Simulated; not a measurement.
Abridged output of a molecular run:

```
Functional definition: HF
1786 factors; integrals over basis functions are off by at most 9.9e-4 eV
mean field evaluation 1: about -8321.6589 eV, gradient 4.6e1 eV
mean field evaluation 2: about -8321.9809 eV, gradient 4.6e1 eV
mean field evaluation 4: about -8326.4770 eV, gradient 5.8e0 eV
mean field evaluation 8: about -8326.5777 eV, gradient 5.2e-1 eV
mean field evaluation 16: about -8326.5793 eV, gradient 2.3e-6 eV
mean field -8326.57932534 eV, -305.9961462482 hartree, gradient 2.3e-6 eV, S^2 0.000000; 0 other end points of the search recorded, 0 dependent functions left out
6 core orbitals not correlated: weight in the atoms' cores, before any rotation towards them, 1.000 or more for the frozen orbitals, at most 0.000 for the correlated occupied ones
reference -8326.57932534 eV, -305.9961462482 hartree; 18, 18 occupied and 274, 274 virtual orbitals, 1786 factors
second order -31.05746283 eV of doubles, -0.00000000 eV of singles
cycle   1  -31.14406271 eV  change   -8.7e-2 eV  update   1.3e-1
cycle   2  -31.91447325 eV  change   -7.7e-1 eV  update   3.8e-2
cycle   3  -32.10586924 eV  change   -1.9e-1 eV  update   2.0e-2
cycle   4  -32.08879337 eV  change    1.7e-2 eV  update   4.8e-3
cycle   5  -32.08797535 eV  change    8.2e-4 eV  update   2.2e-3
cycle   6  -32.08881787 eV  change   -8.4e-4 eV  update   6.4e-4
cycle   7  -32.08837755 eV  change    4.4e-4 eV  update   2.6e-4
cycle   8  -32.08829562 eV  change    8.2e-5 eV  update   8.6e-5
cycle   9  -32.08833894 eV  change   -4.3e-5 eV  update   3.3e-5
perturbative correction -1.31354573 eV, -0.0482719151 hartree
Total energy: -8359.98121001 eV, -307.2236428692 hartree
```

Its atoms:

```xyz
14

C     1.079   -0.128   -1.728
C     1.230   -0.553   -0.270
C    -0.097   -0.527    0.433
O    -0.826   -1.471    0.578
O    -0.403    0.709    0.855
C    -1.675    0.840    1.479
H     0.386   -0.787   -2.255
H     2.043   -0.172   -2.239
H     0.704    0.895   -1.801
H     1.923    0.115    0.246
H     1.610   -1.573   -0.207
H    -1.735    0.209    2.367
H    -2.472    0.552    0.792
H    -1.768    1.889    1.751
```

Q: Which basis set was used?
A. def2-TZVPP
B. def2-SVP
C. cc-pV(D+d)Z
D. def2-SVPD

A: A. It gives 298 functions.

Q: Write the keys of the input that set method, charge and spin (a neutral closed shell needs none for the last two).

A: 
```yaml
correlation: {method: ccsd_t}
```

Wall-clock time of a run on this molecule (14 atoms): CCSD(T)/def2-TZVPP single point, 6 s. It ran on one NVIDIA H100 GPU, with 2 threads of AMD EPYC 7R13. The host and GPU were shared, and the program was a development build.
